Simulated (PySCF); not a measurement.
**Which method gave which barrier?**

Saddle point of C2H3Cl2F, singlet (C₂H₃Cl₂F (FC(Cl)CCl) → C₂H₂Cl₂ (ClC=CCl) + HF; bonds formed: F1–H8; bonds broken: F1–C2, C5–H8), PBE0-D4/def2-TZVP structure:

```csv
atom,x (Å),y (Å),z (Å)
F1,1.0654,-1.2442,-0.7464
C2,0.3368,0.5113,-0.3703
Cl3,-0.3218,1.0134,-1.8276
H4,1.3422,0.8610,-0.1781
C5,-0.4222,-0.0501,0.6798
Cl6,-2.1468,-0.1702,0.5536
H7,-0.0709,0.1642,1.6835
H8,0.2172,-1.0853,0.2055
```

Program: PySCF 2.14 with density fitting (its default auxiliary sets; JK sets also for MP2 and CCSD(T)). Basis: def2-TZVPP, with def2-QZVPP for the basis limit. Cores are frozen in the correlated methods. Extrapolation: Hartree–Fock as exp(−7.88 √X), correlation as X^−2.97. Four methods, as single points on the PBE0-D4 structures, gave these electronic barriers from the start structure: 232.9, 271.6, 304.1, 356.5 kJ/mol.

The methods were, in alphabetical order, BHLYP-D4, HF, PBE-D4, PBE0-D4. Which gave which? (Judge from chemistry; the calculation decides.)

By the calculation: PBE-D4 232.9; PBE0-D4 271.6; BHLYP-D4 304.1; HF 356.5 kJ/mol. For comparison, CCSD(T) at an estimated basis limit (MP2 extrapolated from triple and quadruple zeta, plus CCSD(T) − MP2 in triple zeta) gives 283.7 kJ/mol.

The T1 diagnostic stays at or below 0.019.

For scale, one of the runs: CCSD(T)/def2-TZVPP, 219 basis functions, launched by `OMP_NUM_THREADS=4 python run.py`. The run took 14 min on 4 CPU threads of an Arm Neoverse V2 (shared host), with 4 GiB of host memory at its peak.
